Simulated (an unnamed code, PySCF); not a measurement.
Complex: NH3 (SMILES N) (first 4 atoms) with C2H4 (SMILES C=C); geometry from B3LYP-D3(BJ)/def2-TZVP.
(charge 0, multiplicity 1):
```xyz
10

N      0.1230    -0.0871    -0.1661
H      0.3289     0.7078    -0.7604
H      0.7236    -0.8490    -0.4598
H     -0.8335    -0.3655    -0.3544
C     -0.4354    -0.3096     4.1403
C      0.3588     0.4238     3.3729
H     -1.1262    -1.0290     3.7157
H     -0.4311    -0.2251     5.2209
H      1.0471     1.1409     3.8068
H      0.3519     0.3355     2.2916
```

Monomers are frozen at their geometry in the pair; levels with a basis set take the counterpoise correction. Rows marked so take none.

Correlated levels freeze the cores. CBS(a, b) extrapolates the correlation energy as X⁻³ and adds the Hartree–Fock energy of set b. Rows in 6-31G*, STO-3G carry no dispersion term and start afresh at each structure (6-31G* with six Cartesian d functions).

Run with the unnamed code with Gaussian orbitals; PySCF for 6-31G* rows, STO-3G rows. Each number belongs to the level named beside it.

**Question.** What interaction energy does HF/STO-3G (no counterpoise) give?

**Answer.** -46 meV
